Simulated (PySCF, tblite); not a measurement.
# H₃OF₂−, an ion with solvent molecules as drawn: NMR shifts, interaction energy, infrared bands, spin-spin couplings and electronic excitations, part 2 of 4

tblite 0.8.0 and PySCF 2.14.0. Atoms count from 0, parts from 1. Earlier steps stand in the parts before.

## 5. Counterpoise and decomposition: wB97M-D3(BJ)/def2-TZVPD

The job: settings as JSON, then the geometry in Å.

```
{"job": {"kind": "inter", "xc": "wB97M-D3(BJ)", "basis": "def2-TZVPD", "pairs": true}, "charge": -1, "multiplicity": 1, "parts": [{"atoms": "0-1", "charge": -1, "multiplicity": 1}, {"atoms": "2-3", "charge": 0, "multiplicity": 1}, {"atoms": "4-5", "charge": 0, "multiplicity": 1}]}
O      1.623785    -1.532894     0.554751
H      2.087317    -0.678404     0.511906
F      1.207144    -0.285459     2.992212
H      1.273012    -1.448289     1.458820
F      2.474013     0.927120     1.531267
H      1.845747     0.360369     2.296995
```

Method: wB97M-D3(BJ)/def2-TZVPD interaction energy, counterpoise and uncorrected, gas phase.

Standard output:

```text
part 1, own basis, geometry of the cluster
coarse grid: 7656 points
cycle   1  E = -75.6332713032  dE = -8.120e-02  |g| = 9.817e-01  |ddm| = 7.499e-01
cycle   2  E = -74.8747930010  dE =  7.585e-01  |g| = 2.077e+00  |ddm| = 1.805e+00
cycle   3  E = -75.8462780391  dE = -9.715e-01  |g| = 7.881e-02  |ddm| = 1.407e+00
cycle   4  E = -75.8480515752  dE = -1.774e-03  |g| = 2.286e-02  |ddm| = 7.949e-02
cycle   5  E = -75.8481280455  dE = -7.647e-05  |g| = 8.092e-03  |ddm| = 2.979e-02
cycle   6  E = -75.8481403162  dE = -1.227e-05  |g| = 1.301e-03  |ddm| = 1.151e-02
cycle   7  E = -75.8481407539  dE = -4.377e-07  |g| = 1.620e-04  |ddm| = 2.661e-03
final grid: 16584 points
cycle   8  E = -75.8481182710  dE = -1.266e-08  |g| = 1.834e-04  |ddm| = 4.675e-04
cycle   9  E = -75.8481182665  dE =  4.422e-09  |g| = 2.730e-04  |ddm| = 2.575e-04
cycle  10  E = -75.8481182793  dE = -1.277e-08  |g| = 1.528e-05  |ddm| = 1.137e-04
cycle  11  E = -75.8481182797  dE = -3.607e-10  |g| = 2.541e-06  |ddm| = 9.595e-05
converged SCF energy = -75.8481182797

part 2, own basis, geometry of the cluster
coarse grid: 7776 points
cycle   1  E = -100.1208707003  dE = -1.148e-01  |g| = 7.762e-01  |ddm| = 5.380e-01
cycle   2  E = -99.3103174550  dE =  8.106e-01  |g| = 2.172e+00  |ddm| = 1.236e+00
cycle   3  E = -100.2975611493  dE = -9.872e-01  |g| = 1.288e-01  |ddm| = 8.487e-01
cycle   4  E = -100.2984424655  dE = -8.813e-04  |g| = 1.330e-01  |ddm| = 8.855e-02
cycle   5  E = -100.3012728562  dE = -2.830e-03  |g| = 4.836e-02  |ddm| = 3.548e-02
cycle   6  E = -100.3016928682  dE = -4.200e-04  |g| = 4.383e-03  |ddm| = 1.873e-02
cycle   7  E = -100.3016963235  dE = -3.455e-06  |g| = 7.550e-04  |ddm| = 1.776e-03
final grid: 16976 points
cycle   8  E = -100.3016814623  dE =  1.209e-07  |g| = 1.281e-03  |ddm| = 8.423e-04
cycle   9  E = -100.3016807322  dE =  7.302e-07  |g| = 2.470e-03  |ddm| = 1.348e-03
cycle  10  E = -100.3016817401  dE = -1.008e-06  |g| = 2.213e-05  |ddm| = 8.753e-04
cycle  11  E = -100.3016817405  dE = -3.991e-10  |g| = 7.063e-06  |ddm| = 3.851e-05
converged SCF energy = -100.3016817405

part 3, own basis, geometry of the cluster
coarse grid: 7776 points
cycle   1  E = -100.4200008878  dE = -2.072e-01  |g| = 5.156e-01  |ddm| = 5.731e-01
cycle   2  E = -100.4055405038  dE =  1.446e-02  |g| = 6.937e-01  |ddm| = 4.673e-01
cycle   3  E = -100.4731611250  dE = -6.762e-02  |g| = 3.091e-02  |ddm| = 2.259e-01
cycle   4  E = -100.4732997720  dE = -1.386e-04  |g| = 9.323e-03  |ddm| = 1.228e-02
cycle   5  E = -100.4733179154  dE = -1.814e-05  |g| = 1.066e-03  |ddm| = 5.881e-03
cycle   6  E = -100.4733186448  dE = -7.293e-07  |g| = 1.895e-04  |ddm| = 1.928e-03
final grid: 16976 points
cycle   7  E = -100.4733061437  dE = -2.658e-08  |g| = 1.862e-04  |ddm| = 2.881e-04
cycle   8  E = -100.4733061445  dE = -8.495e-10  |g| = 2.145e-04  |ddm| = 1.332e-04
cycle   9  E = -100.4733061508  dE = -6.312e-09  |g| = 1.584e-05  |ddm| = 7.440e-05
cycle  10  E = -100.4733061510  dE = -2.006e-10  |g| = 9.284e-07  |ddm| = 2.657e-05
converged SCF energy = -100.4733061510

part 1, own basis, relaxed alone
coarse grid: 7656 points
cycle   1  E = -75.6337753177  dE = -7.513e-02  |g| = 9.817e-01  |ddm| = 7.525e-01
cycle   2  E = -74.8827510261  dE =  7.510e-01  |g| = 2.070e+00  |ddm| = 1.808e+00
cycle   3  E = -75.8463197025  dE = -9.636e-01  |g| = 7.895e-02  |ddm| = 1.410e+00
cycle   4  E = -75.8481018996  dE = -1.782e-03  |g| = 2.287e-02  |ddm| = 7.885e-02
cycle   5  E = -75.8481789380  dE = -7.704e-05  |g| = 8.108e-03  |ddm| = 2.977e-02
cycle   6  E = -75.8481913401  dE = -1.240e-05  |g| = 1.314e-03  |ddm| = 1.159e-02
cycle   7  E = -75.8481918049  dE = -4.648e-07  |g| = 1.656e-04  |ddm| = 2.752e-03
final grid: 16584 points
cycle   8  E = -75.8481826011  dE = -1.487e-08  |g| = 1.876e-04  |ddm| = 4.976e-04
cycle   9  E = -75.8481825970  dE =  4.085e-09  |g| = 2.781e-04  |ddm| = 2.710e-04
cycle  10  E = -75.8481826103  dE = -1.325e-08  |g| = 1.679e-05  |ddm| = 1.161e-04
cycle  11  E = -75.8481826107  dE = -4.375e-10  |g| = 2.295e-06  |ddm| = 1.068e-04
converged SCF energy = -75.8481826107

part 2, own basis, relaxed alone
coarse grid: 7776 points
cycle   1  E = -100.4688144438  dE = -9.408e-02  |g| = 4.644e-01  |ddm| = 6.197e-01
cycle   2  E = -100.4724955846  dE = -3.681e-03  |g| = 5.038e-01  |ddm| = 3.808e-01
cycle   3  E = -100.5053088001  dE = -3.281e-02  |g| = 2.574e-02  |ddm| = 1.678e-01
cycle   4  E = -100.5053847782  dE = -7.598e-05  |g| = 5.006e-03  |ddm| = 1.077e-02
cycle   5  E = -100.5053894194  dE = -4.641e-06  |g| = 4.334e-04  |ddm| = 3.766e-03
final grid: 16976 points
cycle   6  E = -100.5053937853  dE = -6.399e-08  |g| = 1.073e-04  |ddm| = 8.223e-04
cycle   7  E = -100.5053937888  dE = -3.441e-09  |g| = 8.309e-05  |ddm| = 2.186e-04
cycle   8  E = -100.5053937897  dE = -9.013e-10  |g| = 2.026e-05  |ddm| = 3.759e-05
converged SCF energy = -100.5053937897

part 3, own basis, relaxed alone: E = -100.5053937897 (as before)

cluster
final grid: 50536 points
cycle   1  E = -276.9578361163  dE = -4.117e-01  |g| = 2.650e-01  |ddm| = 1.038e+00
cycle   2  E = -276.9850898595  dE = -2.725e-02  |g| = 1.462e-01  |ddm| = 3.845e-01
cycle   3  E = -276.9889312850  dE = -3.841e-03  |g| = 7.548e-02  |ddm| = 1.164e-01
cycle   4  E = -276.9902538211  dE = -1.323e-03  |g| = 1.891e-02  |ddm| = 7.677e-02
cycle   5  E = -276.9903610423  dE = -1.072e-04  |g| = 6.409e-03  |ddm| = 2.771e-02
cycle   6  E = -276.9903692551  dE = -8.213e-06  |g| = 2.708e-03  |ddm| = 6.122e-03
cycle   7  E = -276.9903712123  dE = -1.957e-06  |g| = 4.044e-04  |ddm| = 5.439e-03
cycle   8  E = -276.9903712719  dE = -5.960e-08  |g| = 2.419e-04  |ddm| = 1.434e-03
cycle   9  E = -276.9903712865  dE = -1.458e-08  |g| = 4.828e-05  |ddm| = 6.083e-04
cycle  10  E = -276.9903712875  dE = -1.063e-09  |g| = 9.255e-06  |ddm| = 2.558e-04
cycle  11  E = -276.9903712876  dE = -7.134e-11  |g| = 1.656e-06  |ddm| = 7.931e-05
converged SCF energy = -276.9903712876

part 1 in the basis of the cluster
final grid: 50536 points
cycle   1  E = -75.8483386758  dE = -2.156e-04  |g| = 3.853e-03  |ddm| = 2.140e-01
cycle   2  E = -75.8483561072  dE = -1.743e-05  |g| = 2.228e-03  |ddm| = 6.323e-02
cycle   3  E = -75.8483581363  dE = -2.029e-06  |g| = 2.008e-03  |ddm| = 1.886e-02
cycle   4  E = -75.8483594640  dE = -1.328e-06  |g| = 1.343e-04  |ddm| = 1.449e-02
cycle   5  E = -75.8483595147  dE = -5.071e-08  |g| = 3.730e-05  |ddm| = 3.579e-03
cycle   6  E = -75.8483595184  dE = -3.703e-09  |g| = 1.204e-05  |ddm| = 7.396e-04
cycle   7  E = -75.8483595188  dE = -3.880e-10  |g| = 4.820e-06  |ddm| = 2.310e-04
converged SCF energy = -75.8483595188

part 2 in the basis of the cluster
final grid: 50536 points
cycle   1  E = -100.3018549137  dE = -1.863e-04  |g| = 2.891e-03  |ddm| = 1.224e-01
cycle   2  E = -100.3018585788  dE = -3.665e-06  |g| = 7.086e-04  |ddm| = 1.905e-02
cycle   3  E = -100.3018585380  dE =  4.079e-08  |g| = 1.149e-03  |ddm| = 4.126e-03
cycle   4  E = -100.3018587585  dE = -2.205e-07  |g| = 3.206e-05  |ddm| = 4.706e-04
cycle   5  E = -100.3018587590  dE = -5.176e-10  |g| = 7.615e-06  |ddm| = 1.915e-04
converged SCF energy = -100.3018587590

part 3 in the basis of the cluster
final grid: 50536 points
cycle   1  E = -100.4735380220  dE = -2.320e-04  |g| = 2.689e-03  |ddm| = 1.668e-01
cycle   2  E = -100.4735400764  dE = -2.054e-06  |g| = 3.810e-04  |ddm| = 2.245e-02
cycle   3  E = -100.4735401219  dE = -4.548e-08  |g| = 3.019e-04  |ddm| = 3.848e-03
cycle   4  E = -100.4735401344  dE = -1.253e-08  |g| = 4.141e-05  |ddm| = 2.353e-04
cycle   5  E = -100.4735401348  dE = -4.132e-10  |g| = 4.759e-06  |ddm| = 2.006e-04
converged SCF energy = -100.4735401348

parts 1 and 2 in the basis of the cluster
final grid: 50536 points
cycle   1  E = -176.3993832289  dE = -2.897e-01  |g| = 2.213e-01  |ddm| = 8.679e-01
cycle   2  E = -176.4173797640  dE = -1.800e-02  |g| = 1.331e-01  |ddm| = 3.395e-01
cycle   3  E = -176.4205376234  dE = -3.158e-03  |g| = 7.899e-02  |ddm| = 1.037e-01
cycle   4  E = -176.4218774696  dE = -1.340e-03  |g| = 1.527e-02  |ddm| = 7.004e-02
cycle   5  E = -176.4220114837  dE = -1.340e-04  |g| = 6.232e-03  |ddm| = 3.750e-02
cycle   6  E = -176.4220227290  dE = -1.125e-05  |g| = 2.473e-03  |ddm| = 9.251e-03
cycle   7  E = -176.4220261776  dE = -3.449e-06  |g| = 4.027e-04  |ddm| = 1.029e-02
cycle   8  E = -176.4220263391  dE = -1.615e-07  |g| = 9.984e-05  |ddm| = 3.855e-03
cycle   9  E = -176.4220263511  dE = -1.198e-08  |g| = 1.997e-05  |ddm| = 1.391e-03
cycle  10  E = -176.4220263516  dE = -5.135e-10  |g| = 7.065e-06  |ddm| = 2.655e-04
converged SCF energy = -176.4220263516

parts 1 and 3 in the basis of the cluster
final grid: 50536 points
cycle   1  E = -176.3291130417  dE = -6.689e-03  |g| = 5.189e-02  |ddm| = 3.118e-01
cycle   2  E = -176.3298998170  dE = -7.868e-04  |g| = 5.822e-02  |ddm| = 9.773e-02
cycle   3  E = -176.3306113982  dE = -7.116e-04  |g| = 1.535e-02  |ddm| = 5.510e-02
cycle   4  E = -176.3308520299  dE = -2.406e-04  |g| = 7.531e-03  |ddm| = 5.923e-02
cycle   5  E = -176.3309239200  dE = -7.189e-05  |g| = 4.588e-03  |ddm| = 4.221e-02
cycle   6  E = -176.3309426859  dE = -1.877e-05  |g| = 1.004e-03  |ddm| = 2.718e-02
cycle   7  E = -176.3309450971  dE = -2.411e-06  |g| = 2.492e-04  |ddm| = 1.602e-02
cycle   8  E = -176.3309452067  dE = -1.095e-07  |g| = 9.313e-05  |ddm| = 4.364e-03
cycle   9  E = -176.3309452143  dE = -7.637e-09  |g| = 1.381e-05  |ddm| = 1.206e-03
cycle  10  E = -176.3309452145  dE = -2.140e-10  |g| = 5.156e-06  |ddm| = 1.686e-04
converged SCF energy = -176.3309452145

parts 2 and 3 in the basis of the cluster
final grid: 50536 points
cycle   1  E = -200.7907008058  dE = -7.498e-02  |g| = 1.184e-01  |ddm| = 4.393e-01
cycle   2  E = -200.7952247673  dE = -4.524e-03  |g| = 9.769e-02  |ddm| = 1.657e-01
cycle   3  E = -200.7970450953  dE = -1.820e-03  |g| = 6.240e-02  |ddm| = 6.419e-02
cycle   4  E = -200.7982247166  dE = -1.180e-03  |g| = 1.833e-02  |ddm| = 5.202e-02
cycle   5  E = -200.7986509645  dE = -4.262e-04  |g| = 1.255e-02  |ddm| = 3.541e-02
cycle   6  E = -200.7989278987  dE = -2.769e-04  |g| = 9.613e-03  |ddm| = 2.998e-02
cycle   7  E = -200.7991673765  dE = -2.395e-04  |g| = 3.284e-03  |ddm| = 5.083e-02
cycle   8  E = -200.7991797454  dE = -1.237e-05  |g| = 1.442e-03  |ddm| = 1.181e-02
cycle   9  E = -200.7991804083  dE = -6.629e-07  |g| = 1.989e-04  |ddm| = 2.016e-03
cycle  10  E = -200.7991804994  dE = -9.113e-08  |g| = 1.340e-04  |ddm| = 5.275e-04
cycle  11  E = -200.7991805629  dE = -6.346e-08  |g| = 8.817e-05  |ddm| = 4.966e-04
cycle  12  E = -200.7991806153  dE = -5.245e-08  |g| = 2.905e-05  |ddm| = 7.912e-04
cycle  13  E = -200.7991806195  dE = -4.193e-09  |g| = 1.598e-05  |ddm| = 2.520e-04
cycle  14  E = -200.7991806196  dE = -1.135e-10  |g| = 4.200e-06  |ddm| = 4.637e-05
converged SCF energy = -200.7991806196

Interaction energy (kcal/mol)
  counterpoise     -231.451
  uncorrected      -231.865
  dispersion part    -1.398
  deformation       147.912
  binding           -83.538

Decomposition of the uncorrected value (kcal/mol)
  electrostatic    -150.198
  Pauli             198.477
  orbital          -278.746
  dispersion         -1.398

Charge of each part in the cluster: -0.633 -0.216 -0.151

Pairs (kcal/mol): 1-2 -171.024, 1-3 -6.199, 2-3 -15.489
  two-body sum -192.712, many-body rest -38.739
```

Run time: 30 s. Hardware: 1 thread of Arm Neoverse V2, shared host; peak memory 0.54 GiB.

Contacts at this geometry (a selection, picked against the atoms' radii; other short pairs can be missing):

| atoms | distance (Å) | kind (by distance and angle) | angle (°) |
| --- | --- | --- | --- |
| O0···H3 | 0.97 | bonding distance | – |
| H1···F4 | 1.94 | hydrogen bond | 143 |

The decomposition goes in steps from the parts' own densities: electrostatics between them unchanged, then the rise on making their orbitals orthogonal (called Pauli here; it holds the exchange-correlation between the parts too, so it can be small or negative at long range), then orbital relaxation, then the dispersion term. Charges of the parts share the cluster's density out in proportion to the parts' own densities.

The SCF energies in the log hold no dispersion term; the tabulated energies do.

The parts:

| part | SMILES | deformation (kcal/mol) | HOMO alone (eV) | charge in the cluster (e) |
| --- | --- | --- | --- | --- |
| 1 | [OH-] | 0.04 | -1.79 | -0.633 |
| 2 | F | 127.7 | -14.54 | -0.216 |
| 3 | F | 20.13 | -14.54 | -0.151 |

1.03 electrons are displaced on forming the cluster; the change lies nearest to F2 26 %; H3 20 %; O0 17 %; F4 16 %.

At this geometry H3 has moved to O0 of another part (0.97 Å), so this energy is mostly that of cutting a chemical bond between strained fragments, not an intermolecular interaction.

## 6. Counterpoise and decomposition: PBE0-D3(BJ)/def2-TZVPD

The job: settings as JSON, then the geometry in Å.

```
{"job": {"kind": "inter", "xc": "PBE0", "basis": "def2-TZVPD", "disp": "d3bj"}, "charge": -1, "multiplicity": 1, "parts": [{"atoms": "0-1", "charge": -1, "multiplicity": 1}, {"atoms": "2-3", "charge": 0, "multiplicity": 1}, {"atoms": "4-5", "charge": 0, "multiplicity": 1}]}
O      1.623785    -1.532894     0.554751
H      2.087317    -0.678404     0.511906
F      1.207144    -0.285459     2.992212
H      1.273012    -1.448289     1.458820
F      2.474013     0.927120     1.531267
H      1.845747     0.360369     2.296995
```

Method: PBE0-D3(BJ)/def2-TZVPD interaction energy, counterpoise and uncorrected, gas phase.

Standard output:

```text
part 1, own basis, geometry of the cluster
coarse grid: 1712 points
cycle   1  E = -75.5143458749  dE =  3.740e-02  |g| = 1.026e+00  |ddm| = 7.558e-01
cycle   2  E = -72.6507531794  dE =  2.864e+00  |g| = 3.022e+00  |ddm| = 3.700e+00
cycle   3  E = -75.7319742342  dE = -3.081e+00  |g| = 2.110e-01  |ddm| = 3.580e+00
cycle   4  E = -75.7464047839  dE = -1.443e-02  |g| = 4.013e-02  |ddm| = 2.020e-01
cycle   5  E = -75.7467123862  dE = -3.076e-04  |g| = 8.932e-03  |ddm| = 2.714e-02
cycle   6  E = -75.7467264433  dE = -1.406e-05  |g| = 3.002e-03  |ddm| = 4.915e-03
cycle   7  E = -75.7467279362  dE = -1.493e-06  |g| = 1.176e-03  |ddm| = 9.026e-04
final grid: 16584 points
cycle   8  E = -75.7465676405  dE = -3.934e-08  |g| = 8.275e-03  |ddm| = 7.631e-03
cycle   9  E = -75.7465138786  dE =  5.376e-05  |g| = 1.864e-02  |ddm| = 1.281e-02
cycle  10  E = -75.7465799686  dE = -6.609e-05  |g| = 3.720e-04  |ddm| = 9.246e-03
cycle  11  E = -75.7465799968  dE = -2.824e-08  |g| = 9.133e-06  |ddm| = 1.869e-04
cycle  12  E = -75.7465799969  dE = -5.524e-11  |g| = 3.289e-06  |ddm| = 1.617e-05
converged SCF energy = -75.7465799969

part 2, own basis, geometry of the cluster
coarse grid: 1712 points
cycle   1  E = -99.9882767779  dE =  1.764e-02  |g| = 8.084e-01  |ddm| = 5.428e-01
cycle   2  E = -98.0014194173  dE =  1.987e+00  |g| = 2.943e+00  |ddm| = 1.593e+00
cycle   3  E = -100.1681917194  dE = -2.167e+00  |g| = 3.549e-01  |ddm| = 1.199e+00
cycle   4  E = -100.1655240878  dE =  2.668e-03  |g| = 3.192e-01  |ddm| = 9.081e-02
cycle   5  E = -100.1692045072  dE = -3.680e-03  |g| = 2.939e-01  |ddm| = 1.276e-02
cycle   6  E = -100.1883462668  dE = -1.914e-02  |g| = 2.155e-03  |ddm| = 1.328e-01
cycle   7  E = -100.1883469146  dE = -6.477e-07  |g| = 1.246e-03  |ddm| = 1.281e-03
final grid: 16976 points
cycle   8  E = -100.1913693160  dE = -2.388e-06  |g| = 4.643e-03  |ddm| = 5.775e-03
cycle   9  E = -100.1913013801  dE =  6.794e-05  |g| = 1.849e-02  |ddm| = 1.064e-02
cycle  10  E = -100.1913743958  dE = -7.302e-05  |g| = 7.769e-04  |ddm| = 7.917e-03
cycle  11  E = -100.1913745486  dE = -1.529e-07  |g| = 1.034e-04  |ddm| = 4.708e-04
cycle  12  E = -100.1913745524  dE = -3.762e-09  |g| = 1.335e-05  |ddm| = 9.376e-05
cycle  13  E = -100.1913745527  dE = -3.129e-10  |g| = 5.071e-06  |ddm| = 5.673e-05
converged SCF energy = -100.1913745527

part 3, own basis, geometry of the cluster
coarse grid: 1712 points
cycle   1  E = -100.2988480367  dE = -1.238e-01  |g| = 5.439e-01  |ddm| = 5.815e-01
cycle   2  E = -100.1823015729  dE =  1.165e-01  |g| = 1.043e+00  |ddm| = 6.574e-01
cycle   3  E = -100.3565222072  dE = -1.742e-01  |g| = 2.751e-02  |ddm| = 4.014e-01
cycle   4  E = -100.3566448167  dE = -1.226e-04  |g| = 9.081e-03  |ddm| = 1.188e-02
cycle   5  E = -100.3566551654  dE = -1.035e-05  |g| = 1.031e-03  |ddm| = 2.814e-03
cycle   6  E = -100.3566553733  dE = -2.079e-07  |g| = 1.071e-04  |ddm| = 5.236e-04
final grid: 16976 points
cycle   7  E = -100.3616266151  dE = -1.872e-05  |g| = 2.927e-03  |ddm| = 6.402e-03
cycle   8  E = -100.3616246037  dE =  2.011e-06  |g| = 4.769e-03  |ddm| = 2.840e-03
cycle   9  E = -100.3616279681  dE = -3.364e-06  |g| = 1.420e-04  |ddm| = 1.759e-03
cycle  10  E = -100.3616279704  dE = -2.241e-09  |g| = 2.951e-05  |ddm| = 5.205e-05
cycle  11  E = -100.3616279705  dE = -1.276e-10  |g| = 7.404e-06  |ddm| = 1.555e-05
converged SCF energy = -100.3616279705

part 1, own basis, relaxed alone
coarse grid: 1712 points
cycle   1  E = -75.5147572672  dE =  4.250e-02  |g| = 1.027e+00  |ddm| = 7.585e-01
cycle   2  E = -72.6579250412  dE =  2.857e+00  |g| = 3.023e+00  |ddm| = 3.735e+00
cycle   3  E = -75.7322166615  dE = -3.074e+00  |g| = 2.099e-01  |ddm| = 3.616e+00
cycle   4  E = -75.7465524763  dE = -1.434e-02  |g| = 3.985e-02  |ddm| = 2.029e-01
cycle   5  E = -75.7468506710  dE = -2.982e-04  |g| = 9.502e-03  |ddm| = 2.698e-02
cycle   6  E = -75.7468664031  dE = -1.573e-05  |g| = 3.261e-03  |ddm| = 4.955e-03
cycle   7  E = -75.7468681753  dE = -1.772e-06  |g| = 1.251e-03  |ddm| = 9.742e-04
final grid: 16584 points
cycle   8  E = -75.7466520009  dE =  1.091e-07  |g| = 8.152e-03  |ddm| = 7.191e-03
cycle   9  E = -75.7466002104  dE =  5.179e-05  |g| = 1.832e-02  |ddm| = 1.268e-02
cycle  10  E = -75.7466640021  dE = -6.379e-05  |g| = 3.421e-04  |ddm| = 9.107e-03
cycle  11  E = -75.7466640258  dE = -2.377e-08  |g| = 8.847e-06  |ddm| = 1.738e-04
cycle  12  E = -75.7466640259  dE = -4.754e-11  |g| = 3.265e-06  |ddm| = 1.414e-05
converged SCF energy = -75.7466640259

part 2, own basis, relaxed alone
coarse grid: 1712 points
cycle   1  E = -100.3541451292  dE = -3.604e-02  |g| = 4.958e-01  |ddm| = 6.253e-01
cycle   2  E = -100.3146264761  dE =  3.952e-02  |g| = 7.430e-01  |ddm| = 5.125e-01
cycle   3  E = -100.3938695153  dE = -7.924e-02  |g| = 2.284e-02  |ddm| = 2.892e-01
cycle   4  E = -100.3939450716  dE = -7.556e-05  |g| = 4.205e-03  |ddm| = 9.787e-03
cycle   5  E = -100.3939470555  dE = -1.984e-06  |g| = 3.557e-04  |ddm| = 1.247e-03
final grid: 16976 points
cycle   6  E = -100.3948398606  dE = -1.860e-05  |g| = 4.005e-03  |ddm| = 7.549e-03
cycle   7  E = -100.3948379266  dE =  1.934e-06  |g| = 5.510e-03  |ddm| = 3.359e-03
cycle   8  E = -100.3948420336  dE = -4.107e-06  |g| = 9.874e-05  |ddm| = 2.017e-03
cycle   9  E = -100.3948420348  dE = -1.264e-09  |g| = 1.772e-05  |ddm| = 3.905e-05
cycle  10  E = -100.3948420349  dE = -4.782e-11  |g| = 3.064e-06  |ddm| = 1.023e-05
converged SCF energy = -100.3948420349

part 3, own basis, relaxed alone: E = -100.3948420349 (as before)

cluster
final grid: 50536 points
cycle   1  E = -276.6547751450  dE = -4.265e-01  |g| = 2.808e-01  |ddm| = 1.298e+00
cycle   2  E = -276.6658563173  dE = -1.108e-02  |g| = 2.243e-01  |ddm| = 3.261e-01
cycle   3  E = -276.6723049124  dE = -6.449e-03  |g| = 8.203e-02  |ddm| = 1.219e-01
cycle   4  E = -276.6732964105  dE = -9.915e-04  |g| = 1.481e-02  |ddm| = 4.045e-02
cycle   5  E = -276.6733220931  dE = -2.568e-05  |g| = 1.000e-02  |ddm| = 1.332e-02
cycle   6  E = -276.6733361826  dE = -1.409e-05  |g| = 1.251e-03  |ddm| = 4.407e-03
cycle   7  E = -276.6733364025  dE = -2.199e-07  |g| = 3.739e-04  |ddm| = 7.698e-04
cycle   8  E = -276.6733364218  dE = -1.929e-08  |g| = 1.603e-04  |ddm| = 2.185e-04
cycle   9  E = -276.6733364260  dE = -4.249e-09  |g| = 1.054e-05  |ddm| = 8.096e-05
cycle  10  E = -276.6733364260  dE = -2.103e-11  |g| = 1.410e-06  |ddm| = 9.204e-06
converged SCF energy = -276.6733364260

part 1 in the basis of the cluster
final grid: 50536 points
cycle   1  E = -75.7468870034  dE = -2.979e-04  |g| = 4.375e-03  |ddm| = 3.047e-01
cycle   2  E = -75.7468810556  dE =  5.948e-06  |g| = 9.169e-03  |ddm| = 4.245e-02
cycle   3  E = -75.7468973200  dE = -1.626e-05  |g| = 4.824e-04  |ddm| = 9.651e-03
cycle   4  E = -75.7468975333  dE = -2.133e-07  |g| = 7.332e-05  |ddm| = 8.490e-03
cycle   5  E = -75.7468975368  dE = -3.521e-09  |g| = 1.264e-05  |ddm| = 8.115e-04
cycle   6  E = -75.7468975370  dE = -1.729e-10  |g| = 3.493e-06  |ddm| = 2.016e-04
converged SCF energy = -75.7468975370

part 2 in the basis of the cluster
final grid: 50536 points
cycle   1  E = -100.1915474339  dE = -1.894e-04  |g| = 1.277e-03  |ddm| = 1.355e-01
cycle   2  E = -100.1915478949  dE = -4.610e-07  |g| = 5.343e-04  |ddm| = 7.373e-03
cycle   3  E = -100.1915473727  dE =  5.222e-07  |g| = 1.662e-03  |ddm| = 1.181e-03
cycle   4  E = -100.1915479603  dE = -5.876e-07  |g| = 5.204e-05  |ddm| = 7.315e-04
cycle   5  E = -100.1915479609  dE = -6.471e-10  |g| = 4.883e-06  |ddm| = 3.111e-05
converged SCF energy = -100.1915479609

part 3 in the basis of the cluster
final grid: 50536 points
cycle   1  E = -100.3618755202  dE = -2.472e-04  |g| = 1.350e-03  |ddm| = 1.753e-01
cycle   2  E = -100.3618758941  dE = -3.738e-07  |g| = 3.042e-04  |ddm| = 8.666e-03
cycle   3  E = -100.3618758803  dE =  1.375e-08  |g| = 4.475e-04  |ddm| = 6.388e-04
cycle   4  E = -100.3618759105  dE = -3.015e-08  |g| = 3.446e-05  |ddm| = 1.799e-04
cycle   5  E = -100.3618759106  dE = -1.604e-10  |g| = 1.858e-06  |ddm| = 1.618e-05
converged SCF energy = -100.3618759106

Interaction energy (kcal/mol)
  counterpoise     -234.699
  uncorrected      -235.167
  dispersion part    -0.629
  deformation       148.532
  binding           -86.167

Decomposition of the uncorrected value (kcal/mol)
  electrostatic    -151.619
  Pauli             196.342
  orbital          -279.261
  dispersion         -0.629

Charge of each part in the cluster: -0.626 -0.220 -0.153
```

It took 6.2 s on 1 thread of Arm Neoverse V2, shared host; peak memory 0.53 GiB.

Counterpoise interaction energy: -234.7 kcal/mol.

At this geometry H3 has moved to O0 of another part (0.97 Å), so this energy is mostly that of cutting a chemical bond between strained fragments, not an intermolecular interaction.

[end of part 2 of 4]
